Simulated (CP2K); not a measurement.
**HF/STO-3G run of BNH4 (SMILES BN)**

Aim: the vertical ionisation energy of BNH4 at HF/STO-3G, from 2 runs. 

The calculation is run with CP2K 2026.2.

**1. The system as given**

The species is BNH4 (6 atoms), meant as a singlet with charge 0. SMILES: `BN`. The coordinates come from a PBE0-D4/def2-TZVP relaxation.

Bond lengths: B1–N2 1.385 Å, B1–H3 1.197 Å, B1–H4 1.197 Å, N2–H5 1.006 Å, N2–H6 1.006 Å. Angles: B1–N2–H5 123.2°, B1–N2–H6 123.2°, N2–B1–H3 119.0°, N2–B1–H4 119.0°, H5–N2–H6 113.5°, H3–B1–H4 122.0°.

**2. The energy at HF/STO-3G**

The input, qs.inp:

```
&GLOBAL
  PROJECT qs
  RUN_TYPE ENERGY
  PRINT_LEVEL MEDIUM
&END GLOBAL
&FORCE_EVAL
  METHOD QUICKSTEP
  &DFT
    BASIS_SET_FILE_NAME ./sto_3g.basis
    POTENTIAL_FILE_NAME POTENTIAL
    CHARGE 0
    MULTIPLICITY 1
    &QS
      METHOD GAPW
      EPS_DEFAULT 1.0E-10
    &END QS
    &MGRID
      CUTOFF 280
      REL_CUTOFF 50
      NGRIDS 4
    &END MGRID
    &POISSON
      PERIODIC NONE
      POISSON_SOLVER MULTIPOLE
    &END POISSON
    &SCF
      SCF_GUESS ATOMIC
      EPS_SCF 1.0E-07
      MAX_SCF 150
      ADDED_MOS 10
      &DIAGONALIZATION
        ALGORITHM STANDARD
      &END DIAGONALIZATION
      &MIXING
        METHOD DIRECT_P_MIXING
        ALPHA 0.4
      &END MIXING
    &END SCF
    &XC
      &XC_FUNCTIONAL NONE
      &END XC_FUNCTIONAL
      &HF
        FRACTION 1
        &SCREENING
          EPS_SCHWARZ 1.0E-10
          SCREEN_ON_INITIAL_P F
        &END SCREENING
        &INTERACTION_POTENTIAL
          POTENTIAL_TYPE COULOMB
        &END INTERACTION_POTENTIAL
        &MEMORY
          MAX_MEMORY 1050
        &END MEMORY
      &END HF
    &END XC
    &PRINT
      &MOMENTS
        PERIODIC F
        REFERENCE COM
        MAX_MOMENT 1
      &END MOMENTS
      &MO ON
        ENERGIES T
        OCCUPATION_NUMBERS T
        NDIGITS 6
        &EACH
          QS_SCF 0
        &END EACH
        ADD_LAST NUMERIC
      &END MO
      &LOWDIN ON
      &END LOWDIN
      &HIRSHFELD OFF
      &END HIRSHFELD
    &END PRINT
  &END DFT
  &SUBSYS
    &CELL
      ABC [angstrom] 8.3 9.7 8.9
      PERIODIC NONE
    &END CELL
    &COORD
      B     -0.128200    -0.679600    -0.025600
      N      0.146100     0.677400     0.010800
      H      0.225800    -1.368000     0.887500
      H     -0.712000    -1.128700    -0.969200
      H     -0.121600     1.313700    -0.720800
      H      0.632000     1.121400     0.771300
    &END COORD
    &TOPOLOGY
      &CENTER_COORDINATES
      &END CENTER_COORDINATES
    &END TOPOLOGY
    &KIND B
      BASIS_SET STO-3G
      POTENTIAL ALL
      LEBEDEV_GRID 194
      RADIAL_GRID 100
    &END KIND
    &KIND N
      BASIS_SET STO-3G
      POTENTIAL ALL
      LEBEDEV_GRID 194
      RADIAL_GRID 100
    &END KIND
    &KIND H
      BASIS_SET STO-3G
      POTENTIAL ALL
      LEBEDEV_GRID 194
      RADIAL_GRID 100
    &END KIND
  &END SUBSYS
&END FORCE_EVAL
```

The run is started by

```bash
$ OMP_NUM_THREADS=1 cp2k.psmp qs.inp > qs.out
```

Log:

```text
CP2K| version string:                                       CP2K version 2026.2
[...]
 GLOBAL| Method name                                                        CP2K
[...]
 GLOBAL| Run type                                                         ENERGY
[...]
 *** WARNING in qs_environment.F:2210 :: More added MOs requested than     ***
 *** available. The full set of unoccupied MOs will be used. Use           ***
 *** 'ADDED_MOS -1' to always use all available MOs and to get rid of this ***
[...]
 DFT| Spin restricted Kohn-Sham (RKS) calculation                            RKS
 DFT| Multiplicity                                                             1
[...]
 DFT| Charge                                                                   0
[...]
 QS| Method:                                                                GAPW
[...]
 QS| Density cutoff [a.u.]:                                                140.0
[...]
 QS| Relative density cutoff [a.u.]:                                        25.0
[...]
                             - Atoms:                                          6
[...]
                             - Spherical basis functions:                     14
[...]
 Number of electrons:                                                         16
[...]
     1 P_Mix/Diag. 0.40E+00    0.3     1.44140490       -79.9883397979 -8.00E+01
[...]
    16 DIIS/Diag.  0.41E-07    0.1     0.00000002       -80.4651245675  2.84E-14
  *** SCF run converged in    16 steps ***
[...]
  Overlap energy of the core charge distribution:               0.00001713989944
  Self energy of the core charge distribution:                -69.69381038746909
  Core Hamiltonian energy:                                    -10.66168250724138
  Hartree energy:                                              27.30885644846144
  Exchange-correlation energy:                                  0.00000000000000
  Hartree-Fock Exchange energy:                               -12.04316727642967
[...]
                     Mulliken Population Analysis
 #  Atom  Element  Kind  Atomic population                           Net charge
       1     B        1          4.721120                              0.278880
       2     N        2          7.489832                             -0.489832
       3     H        3          1.087438                             -0.087438
       4     H        3          1.087376                             -0.087376
       5     H        3          0.807113                              0.192887
       6     H        3          0.807121                              0.192879
 # Total charge                             16.000000                  0.000000
[...]
  Dipole moment [Debye]
    X=  0.3432976E+00 Y=  0.1699783E+01 Z=  0.4529897E-01  Total=      1.7346949
 ENERGY| Total FORCE_EVAL ( QS ) energy [hartree]            -80.465124567465011
[...]
```

Wall time 3.3 s (1 thread of Arm Neoverse V2, shared host); peak memory 0.41 GiB.

**3. The doublet cation**

The input, run.inp:

```
&global
    project run
    run_type ENERGY
    print_level MEDIUM
&end global
&force_eval
    method QS
    &dft
        basis_set_file_name ./sto_3g.basis
        potential_file_name POTENTIAL
        charge 1
        multiplicity 2
        uks T
        &qs
            method GAPW
            eps_default 1.0E-10
        &end qs
        &mgrid
            cutoff 280
            rel_cutoff 50
            ngrids 4
        &end mgrid
        &poisson
            periodic NONE
            poisson_solver MULTIPOLE
        &end poisson
        &scf
            scf_guess ATOMIC
            eps_scf 1.0E-06
            max_scf 50
            &ot
                minimizer DIIS
                preconditioner FULL_ALL
            &end ot
            &outer_scf
                eps_scf 1.0E-06
                max_scf 5
            &end outer_scf
        &end scf
        &xc
            &xc_functional NONE
            &end xc_functional
            &hf
                fraction 1
                &screening
                    eps_schwarz 1.0E-10
                &end screening
                &memory
                    max_memory 1050
                &end memory
            &end hf
        &end xc
        &print
            &moments
                periodic F
                reference COM
                max_moment 1
            &end moments
            &mo_cubes
                nlumo 5
                nhomo -1
                write_cube F
            &end mo_cubes
            &lowdin ON
            &end lowdin
            &hirshfeld OFF
            &end hirshfeld
        &end print
    &end dft
    &subsys
        &cell
            abc 8.3 9.7 8.9
            periodic NONE
        &end cell
        &coord
            B     -0.128200    -0.679600    -0.025600
            N      0.146100     0.677400     0.010800
            H      0.225800    -1.368000     0.887500
            H     -0.712000    -1.128700    -0.969200
            H     -0.121600     1.313700    -0.720800
            H      0.632000     1.121400     0.771300
        &end coord
        &topology
            &center_coordinates
            &end center_coordinates
        &end topology
        &kind B
            basis_set STO-3G
            potential ALL
            lebedev_grid 194
            radial_grid 100
        &end kind
        &kind N
            basis_set STO-3G
            potential ALL
            lebedev_grid 194
            radial_grid 100
        &end kind
        &kind H
            basis_set STO-3G
            potential ALL
            lebedev_grid 194
            radial_grid 100
        &end kind
    &end subsys
&end force_eval
```

The run is started by

```bash
$ OMP_NUM_THREADS=1 cp2k.psmp -i run.inp -o run.out
```

Log:

```text
CP2K| version string:                                       CP2K version 2026.2
[...]
 GLOBAL| Method name                                                        CP2K
[...]
 GLOBAL| Run type                                                         ENERGY
[...]
 DFT| Spin unrestricted (spin-polarized) Kohn-Sham calculation               UKS
 DFT| Multiplicity                                                             2
[...]
 DFT| Charge                                                                   1
[...]
 QS| Method:                                                                GAPW
[...]
 QS| Density cutoff [a.u.]:                                                140.0
[...]
 QS| Relative density cutoff [a.u.]:                                        25.0
[...]
                             - Atoms:                                          6
[...]
                             - Spherical basis functions:                     14
[...]
 Number of electrons:                                                          8
[...]
     1 OT DIIS     0.15E+00    0.4     0.23547241       -77.0881224851 -7.71E+01
[...]
    43 OT DIIS     0.15E+00    0.3     0.00000083       -80.1650010710 -2.81E-10
  *** SCF run converged in    43 steps ***
[...]
  Overlap energy of the core charge distribution:               0.00001713989944
  Self energy of the core charge distribution:                -69.69381038746909
  Core Hamiltonian energy:                                    -11.48297997880026
  Hartree energy:                                              28.11715523620329
  Exchange-correlation energy:                                  0.00000000000000
  Hartree-Fock Exchange energy:                               -11.66855439829854
[...]
                     Mulliken Population Analysis
 #  Atom  Element  Kind  Atomic population (alpha,beta) Net charge  Spin moment
       1     B        1         2.288440     2.288668     0.422892    -0.000228
       2     N        2         4.178176     3.032377    -0.210553     1.145800
       3     H        3         0.483485     0.485377     0.031138    -0.001892
       4     H        3         0.483412     0.485305     0.031283    -0.001893
       5     H        3         0.283240     0.354137     0.362622    -0.070897
       6     H        3         0.283246     0.354136     0.362618    -0.070890
 # Total charge and spin        8.000000     7.000000     1.000000     1.000000
[...]
  Dipole moment [Debye]
    X=  0.5645620E+00 Y=  0.2787274E+01 Z=  0.7350292E-01  Total=      2.8448253
[...]
 HOMO - LUMO gap [eV] :   12.944926
 ENERGY| Total FORCE_EVAL ( QS ) energy [hartree]            -80.165001070950225
[...]
```

It took 13 s on 1 thread of Arm Neoverse V2, shared host; peak memory 0.43 GiB.

**4. What came out**

At HF/STO-3G:

| quantity | value |
| --- | --- |
| singlet BNH4: total energy | -80.46512 Eh |
| singlet BNH4: dipole moment | 1.73 D |
| singlet BNH4: HOMO energy | -10.29 eV |
| singlet BNH4: LUMO energy | 9.17 eV |
| singlet BNH4: HOMO–LUMO gap | 19.45 eV |
| doublet cation: total energy | -80.16500 Eh |
| doublet cation: HOMO energy (highest over α and β) | -19.48 eV |
| doublet cation: LUMO energy (lowest over α and β) | -6.53 eV |
| doublet cation: ⟨S²⟩ | 0.758 |
| vertical ionisation energy (to the doublet cation) | 8.167 eV |

Removing an electron at fixed nuclei costs 8.17 eV (188 kcal/mol). −ε(HOMO) before ionisation, 10.29 eV, is 2.12 eV above this ionisation energy. In a minimal basis such a difference can be off by several eV, whatever the method.
